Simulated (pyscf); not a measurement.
Elimination: H₃C–Ga(OH)–OH → H₃C–Ga=O + H₂O

Gas phase, singlet surface, charge 0. Bonds broken: Ga2–O4, O3–H8. Bonds formed: O4–H8. Structures and frequencies: ωB97X-D3(BJ)/def2-SVP in PySCF. MP2 and CC: frozen core, UHF for open shells. ΔMP2 is the change of the MP2 total energy from the triple- to the quadruple-zeta basis.

Transition state (Å):

```xyz
9

C      1.1849     0.0902     1.2733
Ga     0.6751     0.8610    -0.4194
O      0.6518     1.5611    -1.9675
O     -1.3724     0.9519    -0.8435
H      2.2771     0.0963     1.3975
H      0.7261     0.6575     2.0966
H      0.8234    -0.9478     1.3199
H     -0.7604     1.3657    -1.6583
H     -1.9334     1.6497    -0.4811
```

One imaginary mode, 587i cm⁻¹; descent along it reached the two sides named, in the forms told below.

```csv
bond,change,reactant side (Å),saddle,product side
Ga2–O4,breaks,1.790,2.093,2.236
O3–H8,breaks,0.964,1.459,1.817
O4–H8,forms,2.9,1.100,1.003
```

Electronic energies relative to the lowest reactant structure found, which keeps one small imaginary mode (29i cm⁻¹) and so is not a strict minimum (kcal/mol):

```
level                             barrier  reaction energy  reverse barrier
--------------------------------  -------  ---------------  ---------------
ωB97X-D3(BJ)/def2-TZVP               48.8            +62.8            -13.9
PBE/def2-TZVP                        39.0            +52.0            -13.0
r²SCAN/def2-TZVP                     43.9            +59.1            -15.2
B3LYP-D3(BJ)/def2-TZVP               45.3            +57.3            -12.0
PBE0-D3(BJ)/def2-TZVP                45.6            +60.6            -15.0
M06-2X/def2-TZVP                     50.9            +68.6            -17.7
ωB97M-D3(BJ)/def2-TZVP               47.6            +60.9            -13.3
HF/def2-TZVP                         64.2            +72.7             -8.5
MP2/def2-QZVPP                       45.8            +56.2            -10.5
CCSD/def2-TZVPP                      51.3            +63.0            -11.7
CCSD(T)/def2-TZVPP                   47.9            +59.7            -11.8
CCSD(T)/def2-TZVPP + ΔMP2(QZVPP)     47.9            +59.0            -11.1
```

With CCSD(T)/def2-TZVPP + ΔMP2(QZVPP) energies and thermal terms (ideal gas, 1 atm, RRHO with modes under 100 cm⁻¹ raised to 100, one conformer, R ln 2 for chiral ones without a mode under 150 cm⁻¹), in kcal/mol:

```
T (K)   ΔH‡   ΔG‡     ΔH     ΔG
-----  ----  ----  -----  -----
298    45.9  46.7  +57.9  +49.0
600    45.0  47.8  +57.0  +40.2
900    44.4  49.3  +55.8  +32.1
1200   43.8  51.0  +54.5  +24.4
```

On the product side the descent ends in an adduct with a Ga–O contact, 15.1 kcal/mol under the separated species and 1.1 kcal/mol under the saddle at ωB97X-D3(BJ)/def2-TZVP. At every level in the table the saddle lies under the separated products, which points to a path from their complex (located at ωB97X-D3(BJ) alone), and parting the products costs more than the saddle. What is counted as broken (Ga–O) persists as a longer contact in the product adduct; parting that adduct is a step of its own. One saddle was located; it need not be the lowest between these sides. The CCSD(T) − MP2 part came from the unnamed code, without density fitting, on the same reference. The frozen core leaves the outer d or s,p core shells of the metals and heavy elements correlated in the MP2 and CC values, and def2-TZVPP describes them poorly, which can shift differences by a few kcal/mol. Elements up to Kr have no core potential and no relativistic terms here.
